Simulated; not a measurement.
Potential energy surface of CH₂, singlet (an excited state: the ground state is a triplet): symmetric bend, bond length relaxed. Scanned: H-C-H angle. Other coordinates (C-H bond length) were minimised at PBE0/def2-TZVP.

Method: CCSD(T) on RHF/aug-cc-pVQZ, frozen core run with an electronic-structure code.

Scanned values (°): 180, 169.60, 161.60, 153.60, 145.60, 137.60, 129.60, 121.60, 113.60, 105.60, 97.60, 89.60, 81.60, 73.60, 65.60, 60.

**Question.** At which scan points does the profile have its minima and maxima, and how high do they lie?

**Answer.** Lower than their neighbours: 105.60° (0.0 kcal/mol). Higher than their neighbours: 180° (30.7 kcal/mol, end of the scan), 60° (28.8 kcal/mol, end of the scan). The whole profile spans 30.7 kcal/mol at this level. At 180° the singlet becomes one component of a degenerate ¹Δg state, which needs two configurations of equal weight; CCSD(T) on a single RHF determinant describes it poorly, so the height there, and with it the span, is only rough.
